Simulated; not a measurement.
**Relative stability**

Two relaxed structures of C3H5S (charge +1), singlet (PBE0-D4/def2-TZVP; forces vanish, vibrations not checked).

A:

```tsv
atom	x (Å)	y (Å)	z (Å)
C1	-0.8025	1.7335	-0.7873
C2	0.3512	-0.6175	-0.1074
C3	0.8194	-1.3272	0.8575
S4	-0.1868	0.1369	-1.3835
H5	-1.8416	1.8010	-1.1128
H6	-0.2025	2.5004	-1.2792
H7	-0.7177	1.7904	0.2947
H8	0.1744	-2.0104	1.4098
H9	1.8685	-1.2549	1.1439
```

B:

C1  (-0.555, 1.160, -0.652)
C2  (0.137, -0.073, -0.323)
C3  (0.405, -0.977, 0.769)
S4  (0.421, 0.180, -1.897)
H5  (-1.633, 1.142, -0.786)
H6  (-0.114, 2.109, -0.357)
H7  (-0.558, -1.314, 1.180)
H8  (0.872, -0.404, 1.583)
H9  (1.024, -1.824, 0.484)
(Å)

Program: an electronic-structure code. Basis: def2-TZVPP. Cores are frozen in the correlated methods. B3LYP uses VWN-RPA correlation.

Q: Which structure is lower at CCSD(T), and by how much? (Judge from chemistry; the value comes from the calculation.)

A: Computed: B, by 6.11 kcal/mol (electronic energy, against the other). By their contacts, A is C₃H₅S ([CH2][C][S][CH3]), total charge +1 and B is C₃H₅S ([CH3][C]1[CH2][S]1), total charge +1.

All methods give the same order:

```csv
method,E(B) − E(A) (kcal/mol)
PBE-D4,-6.47
r2SCAN-D4,-5.89
PBE0-D4,-7.71
B3LYP-D4,-2.91
wB97M-V,-5.58
HF,-1.52
MP2,-9.55
CCSD,-5.51
CCSD(T),-6.11
```

The T1 diagnostic stays at or below 0.020.

Labels in which every atom is bracketed show which atoms are joined, not bond orders.

For scale, one of the runs: CCSD(T)/def2-TZVPP, 205 basis functions, launched by `dft run in.yaml --threads 2 --pin off --events-out ev --progress --plain --max-ram 4352MiB`. The run took 61 s on 2 CPU threads of an Arm Neoverse V1 (shared host), with 2.6 GiB of host memory at its peak.
